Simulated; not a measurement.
The input, for the program:

```yaml
crystal:
  periodic: [false, false, false]
  atoms:
    - {symbol: C, position_ang: [0.108436, -0.175035, 1.797368]}
    - {symbol: Si, position_ang: [-0.056438, 0.171044, 0.018991]}
    - {symbol: N, position_ang: [0.020183, -0.192877, -1.579316]}
basis:
  gaussian: {orbitals: cc-pVDZ}
magnetization: {spin_polarized: false, initial_magnetization: 1}
hamiltonian: {xc: hf}
output: {forces: true, orbitals: {seedname: orbitals}}
```

```sh
$ dft run in.yaml --threads 1 --pin off --events-out ev --progress --plain --max-ram 2393MiB
```

Task: Roughly how long does this take on 1 thread of Arm Neoverse V1, shared host, and how much host memory?

Result: 3.4 s wall and 0.08 GiB.

```
454 factors; integrals over basis functions are off by at most 7.4e-4 eV
mean field evaluation 1: about -10355.3111 eV, gradient 5.3e1 eV
mean field evaluation 2: about -10355.3149 eV, gradient 5.3e1 eV
mean field evaluation 4: about -10364.1714 eV, gradient 1.1e1 eV
mean field evaluation 8: about -10365.1998 eV, gradient 1.2e0 eV
mean field evaluation 16: about -10365.3058 eV, gradient 2.3e-5 eV
mean field evaluation 32: about -10365.2659 eV, gradient 2.0e-1 eV
mean field evaluation 64: about -10365.3028 eV, gradient 9.4e-2 eV
mean field evaluation 96: about -10365.3035 eV, gradient 5.0e-2 eV
mean field evaluation 128: about -10364.1391 eV, gradient 4.5e0 eV
mean field evaluation 160: about -10363.2057 eV, gradient 5.0e0 eV
mean field evaluation 192: about -10360.2150 eV, gradient 2.2e0 eV
mean field evaluation 224: about -10365.3100 eV, gradient 4.0e-1 eV
mean field evaluation 256: about -10365.3553 eV, gradient 2.7e-5 eV
mean field evaluation 288: about -10363.1306 eV, gradient 5.7e0 eV
mean field evaluation 320: about -10361.7658 eV, gradient 5.3e0 eV
mean field evaluation 352: about -10362.8021 eV, gradient 3.8e0 eV
mean field evaluation 384: about -10364.6556 eV, gradient 1.1e0 eV
mean field evaluation 416: about -10365.3256 eV, gradient 8.2e-2 eV
mean field evaluation 448: about -10363.9851 eV, gradient 1.1e1 eV
mean field evaluation 480: about -10361.1387 eV, gradient 1.7e0 eV
mean field evaluation 512: about -10363.4612 eV, gradient 4.6e0 eV
mean field evaluation 544: about -10365.3126 eV, gradient 1.1e0 eV
mean field evaluation 576: about -10365.3058 eV, gradient 2.8e-3 eV
mean field evaluation 608: about -10359.0089 eV, gradient 9.8e0 eV
mean field -10365.35529892 eV, -380.9197813450 hartree, gradient 2.3e-9 eV, S^2 0.750000; 10 other end points of the search recorded, 0 dependent functions left out
the calculation of the forces begins
reference -10365.35529892 eV, -380.9197813450 hartree; 14, 13 occupied and 32, 33 virtual orbitals, 454 factors
Total energy: -10365.35529892 eV, -380.9197813450 hartree
Atom 0 at     0.108436    -0.175035     1.797368 Å, force    -0.088025     0.234657    -0.353816 eV/Å
Atom 1 at    -0.056438     0.171044     0.018991 Å, force     0.179898    -0.563670    -0.280947 eV/Å
Atom 2 at     0.020183    -0.192877    -1.579316 Å, force    -0.091873     0.329013     0.634763 eV/Å
Dipole moment:    -0.059788     0.191444     0.142484 e Å
```

Forces (eV/Å):
```
C   -0.088  0.235 -0.354
Si   0.180 -0.564 -0.281
N   -0.092  0.329  0.635
```
